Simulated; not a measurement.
A nudged elastic band was laid between two geometries of C3H4ClFO (10 atoms, charge 0, multiplicity 1).

These are results of UKS r2SCAN-D4/STO-3G, not measurements.

- movable images: 5
- climbing image: yes
- spring: 5.0 eV/Å²
- optimiser: quadratic models (default)
- start path: through a guess of the saddle point
- force threshold: 0.05 eV/Å
- iteration limit: 58
- end points: relaxed

First end point:

```xyz
10
Properties=species:S:1:pos:R:3
F -0.694 -1.755 1.242
C 0.103 -0.814 0.661
Cl 1.915 -1.494 0.736
C -0.227 -0.234 -0.769
C -0.104 1.152 -0.066
O -0.003 0.505 1.295
H 0.513 -0.460 -1.551
H -1.248 -0.481 -1.102
H -0.990 1.816 -0.125
H 0.818 1.715 -0.318
```

Last end point:

```xyz
10
Properties=species:S:1:pos:R:3
F -1.019 -1.198 1.153
C 0.053 -0.641 0.518
Cl 1.643 -1.539 1.035
C -0.127 -0.244 -0.972
C -0.401 1.304 -0.550
O 0.179 0.815 0.998
H 0.770 -0.479 -1.570
H -0.998 -0.770 -1.401
H -0.613 0.926 1.645
H 0.595 1.775 -0.853
```

(1) What changes between the two ends?

(2) Give the energies along the band, and the barrier.

(3) What is the geometry of the highest image?

The band took 11 iterations and of the order of 3 core-minutes.

Answers

(1) Bonds broken: C5–H9. Bonds formed: O6–H9.

(2) The run converged. The highest image is number 4 of 0 to 6, 104.7 kcal/mol above the first end and 5.9 kcal/mol above the last; the last end lies 98.8 kcal/mol above the first. Neighbouring images differ by up to 2.5 eV, so the band resolves the path poorly. A vibrational analysis at the climbing image gives one clearly imaginary mode, 1079i cm⁻¹: a first-order saddle point. The orbitals stay closed-shell, which can raise the energy where a bond breaks towards radicals; this wasn't checked here. Limits of this set-up: minimal basis.

```tsv
image	path coordinate (Å)	energy (kcal/mol)	C5–H9 (Å)	O6–H9 (Å)
0	0.00	0.0	1.11	2.17
1	0.58	0.8	1.11	2.16
2	1.16	10.3	1.10	1.97
3	1.74	68.7	1.20	1.47
4	2.32	104.7	1.69	1.06
5	2.76	99.4	2.12	1.03
6	3.19	98.8	2.24	1.03
```

(3) 
```xyz
10
Properties=species:S:1:pos:R:3
F -0.920 -1.355 1.212
C 0.078 -0.682 0.574
Cl 1.748 -1.498 0.925
C -0.168 -0.224 -0.901
C -0.287 1.306 -0.447
O 0.197 0.748 1.136
H 0.669 -0.503 -1.562
H -1.102 -0.667 -1.292
H -0.819 1.053 1.137
H 0.687 1.772 -0.781
```

Time of the run: 3.2 min on 1 CPU thread of a shared host.
